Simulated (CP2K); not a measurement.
# MNDO run of C2H3F2N (SMILES F/C=N\CF)

What is the vertical electron affinity of C2H3F2N at MNDO? 

The results are computed with CP2K 2026.2.

1 further run of the same task is left out (set aside as unsound or not needed).

**1. The molecule**

The species is C2H3F2N (8 atoms), meant as a singlet with charge 0. As SMILES, `F/C=N\CF`. The coordinates come from a PBE0-D4/def2-TZVP relaxation. This is one conformer, not always the lowest.

Bond lengths: F1–C2 1.335 Å, C2–N3 1.239 Å, N3–C4 1.409 Å, C4–F5 1.379 Å, C2–H6 1.087 Å, C4–H7 1.095 Å, C4–H8 1.095 Å. Angles: F1–C2–N3 126.7°, C2–N3–C4 128.4°, N3–C4–F5 116.3°, F1–C2–H6 110.8°, N3–C2–H6 122.5°, N3–C4–H7 108.1°, N3–C4–H8 108.1°, F5–C4–H7 107.5°, F5–C4–H8 107.5°, H7–C4–H8 109.2°.

**2. The energy at MNDO**

job.inp reads:

```
&GLOBAL
  PROJECT_NAME job
  RUN_TYPE ENERGY
  PRINT_LEVEL MEDIUM
&END GLOBAL

&FORCE_EVAL
  METHOD Quickstep
  &DFT
    # Quickstep
    &QS
      METHOD MNDO
      EPS_DEFAULT 1.0E-10
      &SE
        &COULOMB
          CUTOFF [angstrom] 50
          RC_RANGE [angstrom] 0
        &END COULOMB
        &EXCHANGE
          CUTOFF [angstrom] 50
          RC_RANGE [angstrom] 0
        &END EXCHANGE
      &END SE
    &END QS
    &POISSON
      PERIODIC NONE
      POISSON_SOLVER ANALYTIC
    &END POISSON
    # self-consistent field
    &SCF
      SCF_GUESS ATOMIC
      EPS_SCF 1.0E-07
      MAX_SCF 100
      ADDED_MOS 8
      &DIAGONALIZATION
        ALGORITHM STANDARD
      &END DIAGONALIZATION
      &MIXING
        METHOD DIRECT_P_MIXING
        ALPHA 0.4
      &END MIXING
    &END SCF
    # extra output
    &PRINT
      &MOMENTS
        PERIODIC F
        REFERENCE COM
        MAX_MOMENT 1
      &END MOMENTS
      &MO ON
        ENERGIES T
        OCCUPATION_NUMBERS T
        NDIGITS 6
        &EACH
          QS_SCF 0
        &END EACH
        ADD_LAST NUMERIC
      &END MO
      &HIRSHFELD OFF
      &END HIRSHFELD
    &END PRINT
  &END DFT
  # structure
  &SUBSYS
    # vacuum box
    &CELL
      ABC 10.9 11.3 11.4
      PERIODIC NONE
    &END CELL
    &COORD
      F     -1.098000     1.596800    -0.144400
      C     -0.739500     0.729600     0.805700
      N      0.001900    -0.254300     0.669300
      C      0.648200    -0.708100    -0.497600
      F      0.433400     0.032200    -1.641000
      H     -1.190600     0.993000     1.758900
      H      0.310400    -1.729700    -0.698300
      H      1.726200    -0.716500    -0.308200
    &END COORD
    &TOPOLOGY
      &CENTER_COORDINATES
      &END CENTER_COORDINATES
    &END TOPOLOGY
  &END SUBSYS
&END FORCE_EVAL
```

The run is started by

```bash
$ OMP_NUM_THREADS=1 cp2k.psmp -i job.inp > job.out 2>&1
```

Log:

```text
CP2K| version string:                                       CP2K version 2026.2
[...]
 GLOBAL| Method name                                                        CP2K
[...]
 GLOBAL| Run type                                                         ENERGY
[...]
                             - Atoms:                                          8
[...]
                             - Spherical basis functions:                     23
[...]
 Number of electrons:                                                         30
[...]
     1 P_Mix/Diag. 0.40E+00    0.0     0.75958642       -46.9674616198 -4.70E+01
[...]
    20 DIIS/Diag.  0.25E-07    0.0     0.00000008       -53.8101685235 -1.49E-13
  *** SCF run converged in    20 steps ***
  Core-core repulsion energy [eV]:                           2352.09174011748064
  Core Hamiltonian energy [eV]:                             -2429.11311516883507
  Two-electron integral energy [eV]:                        -2774.45555205292749
  Electronic energy [eV]:                                   -3816.34089119529881
  Total energy [eV]:                                        -1464.24915107781817
  Atomic reference energy [eV]:                              1460.79129363207039
  Heat of formation [kcal/mol]:                               -79.74009334134816
[...]
 SE_DIPOLE| Moment [Debye]         -0.01878748       0.72057175      -1.80443578
 SE_DIPOLE| Derivative [a.u.]       0.00000000       0.00000000       0.00000000
 ENERGY| Total FORCE_EVAL ( QS ) energy [hartree]            -53.810168523458714
[...]
```

Run time: 0.26 s. Hardware: 1 thread of Arm Neoverse V1, shared host.

**3. The doublet anion, same level**

run.inp reads:

```
&GLOBAL
  PROJECT_NAME run
  RUN_TYPE ENERGY
  PRINT_LEVEL MEDIUM
&END GLOBAL
&FORCE_EVAL
  METHOD Quickstep
  &DFT
    CHARGE -1
    MULTIPLICITY 2
    UKS T
    &QS
      METHOD MNDO
      EPS_DEFAULT 1.0E-10
      &SE
        &COULOMB
          CUTOFF [angstrom] 50
          RC_RANGE [angstrom] 0
        &END COULOMB
        &EXCHANGE
          CUTOFF [angstrom] 50
          RC_RANGE [angstrom] 0
        &END EXCHANGE
      &END SE
    &END QS
    &POISSON
      PERIODIC NONE
      POISSON_SOLVER ANALYTIC
    &END POISSON
    &SCF
      SCF_GUESS ATOMIC
      EPS_SCF 1.0E-07
      MAX_SCF 30
      &OT
        MINIMIZER CG
        PRECONDITIONER FULL_SINGLE_INVERSE
      &END OT
      &OUTER_SCF
        EPS_SCF 1.0E-07
        MAX_SCF 8
      &END OUTER_SCF
    &END SCF
    &PRINT
      &MOMENTS
        PERIODIC F
        REFERENCE COM
        MAX_MOMENT 1
      &END MOMENTS
      &MO_CUBES
        NLUMO 1
        NHOMO -1
        WRITE_CUBE F
      &END MO_CUBES
      &HIRSHFELD OFF
      &END HIRSHFELD
    &END PRINT
  &END DFT
  &SUBSYS
    ! vacuum box
    &CELL
      ABC 10.9 11.3 11.4
      PERIODIC NONE
    &END CELL
    &COORD
      F     -1.098000     1.596800    -0.144400
      C     -0.739500     0.729600     0.805700
      N      0.001900    -0.254300     0.669300
      C      0.648200    -0.708100    -0.497600
      F      0.433400     0.032200    -1.641000
      H     -1.190600     0.993000     1.758900
      H      0.310400    -1.729700    -0.698300
      H      1.726200    -0.716500    -0.308200
    &END COORD
    &TOPOLOGY
      &CENTER_COORDINATES
      &END CENTER_COORDINATES
    &END TOPOLOGY
  &END SUBSYS
&END FORCE_EVAL
```

The run is started by

```bash
$ OMP_NUM_THREADS=1 cp2k.psmp -i run.inp > run.out 2>&1
```

Log:

```text
CP2K| version string:                                       CP2K version 2026.2
[...]
 GLOBAL| Method name                                                        CP2K
[...]
 GLOBAL| Run type                                                         ENERGY
[...]
                             - Atoms:                                          8
[...]
                             - Spherical basis functions:                     23
[...]
 Number of electrons:                                                         16
[...]
     1 OT CG       0.80E-01    0.0     0.16954536       -47.6495522699 -4.76E+01
[...]
    27 OT CG       0.40E+00    0.0     0.00000005       -53.8107254271 -1.58E-12
  *** SCF run converged in    27 steps ***
  Core-core repulsion energy [eV]:                           2352.09174011748064
  Core Hamiltonian energy [eV]:                             -2468.41455278735430
  Two-electron integral energy [eV]:                        -2695.88298505295188
  Electronic energy [eV]:                                   -3816.35604531383069
  Total energy [eV]:                                        -1464.26430519634960
  Atomic reference energy [eV]:                              1460.79129363207039
  Heat of formation [kcal/mol]:                               -80.08955564428194
[...]
 SE_DIPOLE| Moment [Debye]         -0.68212664       0.27987830       1.74750326
 SE_DIPOLE| Derivative [a.u.]       0.00000000       0.00000000       0.00000000
 *** WARNING in qs_scf_post_se.F:140 :: Printing of MO cube files not ***
 *** implemented for Semi-Empirical method.                           ***
 ENERGY| Total FORCE_EVAL ( QS ) energy [hartree]            -53.810725427091818
[...]
```

Wall time 1.4 s (1 thread of Arm Neoverse V1, shared host).

**4. Summary of results**

At MNDO:

| quantity | value |
| --- | --- |
| singlet C2H3F2N: total energy | -53.81017 Eh |
| singlet C2H3F2N: dipole moment | 1.94 D |
| singlet C2H3F2N: HOMO energy | -11.94 eV |
| singlet C2H3F2N: LUMO energy | 0.35 eV |
| singlet C2H3F2N: HOMO–LUMO gap | 12.29 eV |
| singlet C2H3F2N: heat of formation | -79.7 kcal/mol |
| doublet anion: total energy | -53.81073 Eh |
| doublet anion: heat of formation | -80.1 kcal/mol |
| vertical electron affinity (to the doublet anion) | 0.015 eV |

**Reading.** At fixed nuclei the extra electron is bound by 0.02 eV (0.3 kcal/mol). A minimal valence basis can't be trusted even for the sign of an electron affinity.
